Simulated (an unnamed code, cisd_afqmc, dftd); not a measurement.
Reaction: P2 (phosphanylidynephosphane, SMILES P#P) → P2+ (parent SMILES P#P, doublet) + e-
Each species at its own B3LYP-D3(BJ)/def2-TZVP minimum (unnamed code).

Property: adiabatic ionisation energy (0 K, harmonic B3LYP-D3(BJ) zero-point energies), in eV. UHF or UKS for unpaired electrons; spin-orbit terms are left out. Cores are frozen in correlated methods. Rows without X2C or -DK are non-relativistic. AFQMC is phaseless with a CISD trial state; ± is one standard error, without the phaseless bias. Outlying blocks are dropped, and bars are widened where a walk drifts. Over all cases where full CI ran beside it in this data, AFQMC minus full CI had a median of +0.1 mEh and passed +0.4 mEh in a tenth of the cases. CBS(X,Y): correlation extrapolated as X^-3, Hartree-Fock from the larger set (Q,5: extrapolated as (X+1)exp(-9√X)). A bracket is a step between two methods taken in the basis named. Functionals run without relativity, which enters their misses. Double hybrids freeze cores in their MP2 part. 'core' is core correlation in cc-pwCVTZ (1s frozen past Ne), 'X2C' scalar relativity in cc-pVTZ-DK, both at CCSD(T). The restricted determinant of P2 (P#P, singlet) is unstable towards broken spin symmetry in at least one set run. The UHF reference of P2+ (parent SMILES P#P, doublet) is spin-contaminated (<S^2> up to 0.43 over the pure value in the sets run). The determinant of P2+ (parent SMILES P#P, doublet) is a saddle point of the SCF energy; a lower one exists, which strains HF and MP2. With so unstable a reference, the large step between the two MP2 rows should not be read as a basis-set effect alone.

Measured: 10.53 eV (CCCBDB table in ASE).

```csv
level,program,adiabatic ionisation energy (eV),error against that value
B3LYP-D4/def2-TZVPD,unnamed code + dftd4,10.33,-0.20
B3LYP/def2-TZVPD,unnamed code,10.32,-0.21
r2SCANh/def2-TZVPD,unnamed code,10.40,-0.13
CAM-B3LYP-D3(BJ)/def2-TZVPD,unnamed code + dftd3,10.31,-0.22
wB97X-V/def2-TZVPD,unnamed code,10.34,-0.19
B2GP-PLYP-D4/def2-TZVPD,unnamed code + dftd4,10.43,-0.10
MP2/cc-pV(D+d)Z,unnamed code,10.35,-0.18
MP2/cc-pV(T+d)Z,unnamed code,11.09,0.56
CCSD/cc-pV(Q+d)Z,unnamed code,10.36,-0.17
"CCSD/CBS(cc-pV(Q+d)Z,cc-pV(5+d)Z)",unnamed code,10.42,-0.11
"CCSD(T)/CBS(cc-pV(T+d)Z,cc-pV(Q+d)Z) + core + X2C",unnamed code,10.57,0.04
CCSDT(Q)/cc-pV(T+d)Z,unnamed code,10.36,-0.17
AFQMC/CISD/cc-pV(T+d)Z,cisd_afqmc,10.45 ± 0.02,-0.08
"CCSD(T)/CBS(cc-pV(Q+d)Z,cc-pV(5+d)Z) + [CCSDT(Q) - CCSD(T)]/cc-pV(Q+d)Z + core + X2C",unnamed code,10.53,0.00
"CCSD(T)/CBS(cc-pV(Q+d)Z,cc-pV(5+d)Z) + [CCSDT(Q) - CCSD(T)]/cc-pV(Q+d)Z + [CCSDTQ - CCSDT(Q)]/cc-pV(D+d)Z + core + X2C",unnamed code,10.53,0.00
```
